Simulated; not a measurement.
The input, for the program:

```yaml
crystal:
  periodic: [false, false, false]
  atoms:
    - {symbol: Be, position_ang: [0.000000, 0.000000, 0.036617]}
    - {symbol: H, position_ang: [0.000000, 0.390364, -1.599507]}
    - {symbol: H, position_ang: [0.000000, 0.000000, 2.871617]}
    - {symbol: H, position_ang: [0.000000, -0.390364, -1.599507]}
basis:
  gaussian: {orbitals: cc-pVTZ}
total_charge: 1
magnetization: {spin_polarized: false}
correlation: {method: ccsd, electrons: outside_noble_gas}
scf: {lower_state_search: off}
```

```sh
$ dft run in.yaml --threads 1 --pin off --events-out ev --progress --plain --max-ram 2393MiB
```

The program prints:

```
these checks for a lower state are left out or cut short: stability, starts, cluster_reference, orbital_swaps, neighbouring_geometries, increment
389 factors; integrals over basis functions are off by at most 1.8e-3 eV
mean field evaluation 1: about -430.5673 eV, gradient 8.3e0 eV
mean field evaluation 2: about -430.5639 eV, gradient 8.3e0 eV
mean field evaluation 4: about -431.2932 eV, gradient 8.1e-1 eV
mean field evaluation 8: about -431.3008 eV, gradient 7.8e-4 eV
mean field -431.30078986 eV, -15.8500116811 hartree, gradient 7.8e-6 eV, S^2 0.000000; 0 other end points of the search recorded, 0 dependent functions left out
1 core orbitals not correlated: weight in the atoms' cores, before any rotation towards them, 1.000 or more for the frozen orbitals, at most 0.000 for the correlated occupied ones
reference -431.30078986 eV, -15.8500116811 hartree; 2, 2 occupied and 69, 69 virtual orbitals, 389 factors
second order -2.22922036 eV of doubles, -0.00000000 eV of singles
cycle   1  -2.57385710 eV  change   -5.6e-1 eV  update   1.2e-1
cycle   2  -3.38635438 eV  change   -8.1e-1 eV  update   8.2e-2
cycle   3  -3.35575125 eV  change    3.1e-2 eV  update   2.0e-2
cycle   4  -3.39256827 eV  change   -3.7e-2 eV  update   9.0e-3
cycle   5  -3.40313280 eV  change   -1.1e-2 eV  update   2.1e-3
cycle   6  -3.39679106 eV  change    6.3e-3 eV  update   8.2e-4
cycle   7  -3.39724370 eV  change   -4.5e-4 eV  update   2.4e-4
cycle   8  -3.39765229 eV  change   -4.1e-4 eV  update   9.3e-5
cycle   9  -3.39738630 eV  change    2.7e-4 eV  update   4.2e-5
cycle  10  -3.39742630 eV  change   -4.0e-5 eV  update   1.5e-5
cycle  11  -3.39740964 eV  change    1.7e-5 eV  update   5.5e-6
cycle  12  -3.39741522 eV  change   -5.6e-6 eV  update   1.2e-6
cycle  13  -3.39741486 eV  change    3.6e-7 eV  update   3.2e-7
WARN: these amplitudes may be one of several solutions (largest doubles amplitude 0.48, level shift 1.69 eV)
Total energy: -434.69820472 eV, -15.9748643743 hartree
Checks for a lower state left out: stability, starts, cluster_reference, orbital_swaps, neighbouring_geometries, increment
```

The T1 diagnostic is 0.046.

Ran on 1 thread of Arm Neoverse V2, shared host: 0.33 s wall, 0.14 GiB peak host memory.
